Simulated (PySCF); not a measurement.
C₅H₉N.
Geometry (GFN2-xTB, Å), atoms numbered from 1 in this order:
```xyz
15
C5H9N angstrom
C      3.028   -0.006    0.191
C      1.673    0.063   -0.419
C      0.533   -0.029    0.262
N     -0.680    0.046   -0.387
C     -1.759   -0.043    0.262
C     -3.077    0.034   -0.418
H      3.582    0.909   -0.021
H      2.967   -0.139    1.268
H      3.592   -0.835   -0.236
H      1.623    0.196   -1.490
H      0.533   -0.165    1.348
H     -1.784   -0.181    1.356
H     -2.937    0.170   -1.486
H     -3.643   -0.879   -0.235
H     -3.655    0.867   -0.016
```

The calculation used TDDFT wB97X-D/def2-SVPD, vertical, gas phase, core orbitals frozen in the response in PySCF 2.14.0, density-fitted response routines.

Transition dipole moments from the ground state, in atomic units and in the frame of the coordinates above (overall signs are arbitrary), for the states with f of 0.002 or more among the lowest 8:

```json
{"state": "S2", "E (eV)": "5.846", "μx": "2.328", "μy": "0.051", "μz": "-0.299"}
{"state": "S3", "E (eV)": "7.010", "μx": "-0.001", "μy": "0.170", "μz": "0.021"}
{"state": "S5", "E (eV)": "7.374", "μx": "-0.648", "μy": "-0.042", "μz": "0.313"}
{"state": "S7", "E (eV)": "7.679", "μx": "-0.001", "μy": "0.107", "μz": "0.014"}
{"state": "S8", "E (eV)": "7.840", "μx": "-0.041", "μy": "-0.050", "μz": "0.396"}
```

**Question.** What oscillator strength does each state have?

**Answer.** f = (2/3) ΔE |μ|² with ΔE in hartree (27.2114 eV).

```tsv
state	|μ|² (au)	|μ| (D)	f
S2	5.510	5.97	0.789
S3	0.029	0.44	0.005
S5	0.520	1.83	0.094
S7	0.012	0.28	0.002
S8	0.161	1.02	0.031
```

**Question.** What is the point group, and which symmetry does each of these states have?

**Answer.** Cs. From a totally symmetric ground state, an allowed state transforms like the component of the dipole operator along its μ. Polarised normal to the mirror plane, so A″: S3 and S7. Polarised in the mirror plane, so A′: S2, S5 and S8.

**Question.** Which bond between heavy atoms lies closest to the direction of the S2 transition dipole?

**Answer.** C2–C3 and N4–C5, at 24° from it; next C1–C2 at 32°.

**Question.** What angle do the transition dipoles of S2 and S8 make?

**Answer.** |cos θ| = |μa·μb| / (|μa| |μb|) = 0.23, so θ ≈ 77° (taken between 0 and 90°, since the signs are arbitrary).

**Question.** What peak molar absorption coefficient would the strongest computed level give as a lone Gaussian band 0.5 eV wide at half height?

**Answer.** ε(max) = 2.175×10⁸ f / FWHM, with the width in cm⁻¹. S2: 2.175×10⁸ × 0.7892 / 4033 ≈ 43000 L mol⁻¹ cm⁻¹.

One conformer stands for the species.

Run time: the TDDFT wB97X-D/def2-SVPD run behind this (15 atoms in its input) took 32 s on one thread (processor not recorded).
